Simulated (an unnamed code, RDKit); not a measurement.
Molecule: fluoroethane, C$_{2}$H$_{5}$F, charge 0, multiplicity 1. SMILES: CCF

Atoms: C1, C2, F3, H4, H5, H6, H7, H8. Bonds: C1-C2, C1-H4, C1-H5, C1-H6, C2-F3, C2-H7, C2-H8.

Optimised bond lengths (Å) and angles (degrees) at several levels: MMFF94 with RDKit; HF/def2-TZVP with the unnamed code; SVWN5/def2-TZVP with the unnamed code; B3LYP-D3(BJ)/def2-TZVP with the unnamed code; PBE0/def2-TZVP with the unnamed code.

```csv
coordinate,MMFF94,HF/def2-TZVP,SVWN5/def2-TZVP,B3LYP-D3(BJ)/def2-TZVP,PBE0/def2-TZVP
C1-C2,1.510,1.509,1.492,1.509,…
C1-H4,1.094,1.083,1.101,1.091,…
C1-H5,1.093,1.085,1.102,1.092,1.093
C2-F3,1.359,1.368,1.383,1.400,…
C2-C1-H4,110.4,110.6,110.8,110.7,110.8
C2-C1-H5,111.0,109.8,110.3,109.8,…
H4-C1-H5,108.9,108.5,108.2,108.4,108.4
H4-C1-H6,107.2,108.6,108.5,108.7,108.6
C1-C2-F3,108.8,110.0,109.9,109.9,…
```

Complete the blanks.


- C1-C2, PBE0/def2-TZVP: 1.504
- C1-H4, PBE0/def2-TZVP: 1.092
- C2-F3, PBE0/def2-TZVP: 1.386
- C2-C1-H5, PBE0/def2-TZVP: 109.9
- C1-C2-F3, PBE0/def2-TZVP: 110.1
